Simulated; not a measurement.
in.yaml

```yaml
crystal:
  periodic: [false, false, false]
  atoms:
    - {symbol: Ga, position_ang: [-0.000932, 0.000000, 0.232544]}
    - {symbol: Li, position_ang: [-0.057897, -0.000001, -2.107496]}
    - {symbol: H, position_ang: [0.231589, -1.272323, -0.786532]}
    - {symbol: H, position_ang: [0.231589, 1.272322, -0.786533]}
basis:
  gaussian: {orbitals: 6-31G}
total_charge: 1
magnetization: {spin_polarized: false, initial_magnetization: 1}
correlation: {method: fic_mrcisd_q, electrons: outside_noble_gas, active_space: {window: {electrons: 3, orbitals: 3}, states: [{multiplicity: 2, weights: [1, 1]}], root: 5}}
```

```sh
$ dft run in.yaml --threads 1 --pin off --events-out ev --progress --plain --max-ram 2393MiB
```

How does this run end?

Refused. The input was made wrong on purpose (root beyond the states), so the run isn't a sound calculation of what was asked.
```
Error: the active space averages no state 5, counted from zero
```

Run time: the calculation behind this (4 atoms in its input) lasted 0.03 s of wall time on one thread of AMD EPYC 9B14. The host was shared, so the time is rough. The program was a development build.
